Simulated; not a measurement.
**Isomers**

Structures of CH2OS2, closed shell, relaxed at PBE0-D4/def2-TZVP (vibrations not checked; lower isomers may exist, and structures with a doubtful reference or unclear bonds are left out). Basis: def2-TZVPP; cores frozen in the correlated methods. B3LYP uses VWN-RPA correlation.

Q: Rank them by CCSD(T) energy, lowest first, and give each one's height above the lowest. Links in brackets join atoms within 1.22 times the sum of their covalent radii (1.1 for two metals). (Judge from chemistry; the value comes from the calculation.)
A.
a complex of H₂SO ([OH][SH]) + CS
```
6
angstrom
O 0.2503 1.9758 0.4783
C 0.8521 -0.8002 0.1183
S -0.2610 -1.0751 -0.8882
S -1.0128 2.0795 -0.5444
H 0.6042 1.0542 0.4981
H -2.0195 1.7910 0.3114
```
B.
CH₂OS₂ ([O][CH][S][SH])
```
6
angstrom
O 1.1901 -1.9392 0.2275
C 0.7549 -0.8343 0.1599
S -0.5777 -0.3936 -0.9479
S -0.7604 1.6023 -0.5675
H 1.1072 0.0365 0.7477
H -1.7141 1.5283 0.3802
```
C.
a complex of H₂S₂ ([SH][SH]) + CO
```
6
angstrom
O 1.4470 -1.9509 0.7822
C 0.8517 -1.0034 0.8759
S -0.8006 -0.0999 -2.0138
S -1.1954 1.5044 -0.8092
H -1.8900 -0.8417 -1.7347
H -0.5642 1.0617 0.2972
```
D.
a complex of H₂S₂ ([S][SH2]) + CO
```
6
angstrom
O 1.4017 -1.1914 0.8595
C 1.1194 -2.0266 0.1542
S -0.9603 -0.3132 -1.5871
S -0.5566 1.2506 -0.4705
H 0.4144 0.8791 0.4201
H -1.4626 1.2930 0.5506
```

A: By the calculation: B (0.00 kcal/mol), C (1.12 kcal/mol), D (29.20 kcal/mol), A (62.00 kcal/mol). Heights count from the lowest.

Q: Do PBE-D4, r2SCAN-D4, PBE0-D4, B3LYP-D4, wB97M-V, HF, MP2 give the same order? (A judgement: the text doesn't fix the answer.)

A: By the calculation: Lowest first: HF C < B < D < A. The others agree with CCSD(T).

T1 diagnostic: at most 0.019.

For scale, one of the runs: CCSD(T)/def2-TZVPP, 174 basis functions, launched by `dft run in.yaml --threads 2 --pin off --events-out ev --progress --plain --max-ram 4352MiB`. Time: 42 s of wall clock on 2 CPU threads of an Arm Neoverse V2; the host was shared. Peak host memory: 1.5 GiB.
